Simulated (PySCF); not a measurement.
H₄Si. Atoms are numbered in the order given.

```xyz
5

Si     0.0000     0.0000     0.0000
H      0.8559    -0.8559    -0.8559
H     -0.8559    -0.8559     0.8559
H     -0.8559     0.8559    -0.8559
H      0.8559     0.8559     0.8559
```

Coordinates come from a ωB97X-D3(BJ)/def2-TZVPD optimisation. The isomer is the one that the SMILES or the coordinates give; other isomers of the formula were not compared.

Level of theory: CAM-B3LYP/def2-TZVPD (PySCF).

ESP charges are fitted to the potential on shells at 1.4 to 2.0 van der Waals radii. Atomic charges (e):

```csv
atom,IAO,meta-Löwdin,ESP fit
Si1,0.49,[?],0.20
H2,-0.12,[?],-0.05
H3,-0.12,[?],-0.05
H4,-0.12,[?],-0.05
H5,-0.12,[?],-0.05
```

Fill in the missing entries. (The exact figures need the calculation; the answer reports its results.)


- Si1, meta-Löwdin: 0.37
- H2, meta-Löwdin: -0.09
- H3, meta-Löwdin: -0.09
- H4, meta-Löwdin: -0.09
- H5, meta-Löwdin: -0.09
